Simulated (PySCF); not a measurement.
## Polarisability of `C[S+](C)(C)=O`

Compound: C3H9OS (charge +1).
Atom-mapped SMILES: `[CH3:1][S+:2]([CH3:3])([CH3:4])=[O:5]` (hydrogens: H6, H7, H8 on C1; H9, H10, H11 on C3; H12, H13, H14 on C4)

Structure used (PBE0-D3(BJ)/def2-SVP), in Å, numbered top down from 1:
```xyz
14
C3H9OS angstrom
C      1.543   -0.338   -0.458
S      0.067   -0.166    0.509
C     -1.193   -1.080   -0.338
C     -0.399    1.541    0.408
O      0.245   -0.611    1.880
H      1.377   -0.003   -1.491
H      2.314    0.263    0.045
H      1.816   -1.403   -0.416
H     -2.114   -0.950    0.249
H     -1.315   -0.721   -1.369
H     -0.881   -2.134   -0.310
H     -0.536    1.851   -0.637
H      0.405    2.110    0.898
H     -1.329    1.641    0.986
```

Level: wB97X-D/def2-SVPD (PySCF), static field, nuclei fixed, core orbitals frozen in the response. The polarisability tensor in these axes (au):

```
x   57.35  0.12 -0.39
y    0.12 57.13  0.90
z   -0.39  0.90 54.64
```

Question: Give the principal values, the mean and the anisotropy Δα = √{½[(α1 − α2)² + (α2 − α3)² + (α1 − α3)²]}.

Answer: Principal values 54.29, 57.41 and 57.42 au; mean 56.37 au = 8.35 Å³ = 9.29 × 10⁻⁴⁰ C²·m²/J; Δα = 3.12 au (6 % of the mean).

Question: Rayleigh depolarisation ratio (linearly polarised light, static tensor)?

Answer: ρ = 3Δα²/(45ᾱ² + 4Δα²) = 29.2/(143005 + 39.0) = 0.000204.

Question: Give the eigenvalues of the traceless quadrupole moment Θ = ½Σq(3rr − r²1), origin at the centre of nuclear charge.

Answer: -11.40, 5.69, 5.71 D·Å. The values depend on the origin, since the species is charged. The electronic extent ⟨r²⟩ about the same centre is 504 bohr², a root-mean-square distance of 1.68 Å for the 50 electrons.

Question: In TDDFT the mean static polarisability is Σ f/ω² over all singlet excitations (ω in hartree). How much of it do the 10 lowest give? Their energies (eV) and oscillator strengths: 7.93, 0.0050; 7.93, 0.0051; 8.73, 0.0000; 8.97, 0.0224; 8.97, 0.0226; 9.23, 0.0298; 9.23, 0.0300; 9.60, 0.0826; 9.91, 0.0914; 9.91, 0.0912.

Answer: They add up to 3.09 au, 5.5 % of the 56.37 au; the largest single term is 0.69 au, from the state at 9.91 eV. Terms in order: 0.06, 0.06, 0.00, 0.21, 0.21, 0.26, 0.26, 0.66, 0.69, 0.69 au. Higher excitations give the rest. The strengths listed sum to 0.380.

Geometry: PBE0-D3(BJ)/def2-SVP; no solvent, vibrations or thermal averaging.

These values come from a run that also computed excited states and ΔSCF ions. The run took 55 s of wall time on an x86-64 server with one thread, no GPU, on a shared host.
